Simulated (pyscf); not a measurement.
Structures and frequencies: ωB97X-D3(BJ)/def2-SVP in PySCF.

Q: H₃C–InH–OH + hydrogen (H₂) → H₃C–InH₂ + water (H₂O)
Surface: singlet. Broken: In–O, H–H. Formed: H–In, H–O. Give ΔE‡ and ΔE from M06-2X/def2-TZVP, relative to the separated reactants.

A: ΔE‡ = 17.7 kcal/mol, ΔE = +10.0 kcal/mol. ωB97M-D3(BJ)/def2-TZVP gives 17.4 kcal/mol and +5.6 kcal/mol. Zero-point energy shifts the barrier by +2.2 kcal/mol. It is a four-centre exchange, with an imaginary mode of 1200i cm⁻¹. On the product side the descent ends in an adduct with a In–O contact, 13.7 kcal/mol under the separated species and 23.4 kcal/mol under the saddle at ωB97X-D3(BJ)/def2-TZVP. What is counted as broken (In–O) persists as a longer contact in the product adduct; parting that adduct is a step of its own. At the saddle there is also a short H–In contact that neither side keeps. One saddle was located; it need not be the lowest between these sides. Elements past Kr carry the def2 core potentials, without spin-orbit coupling.
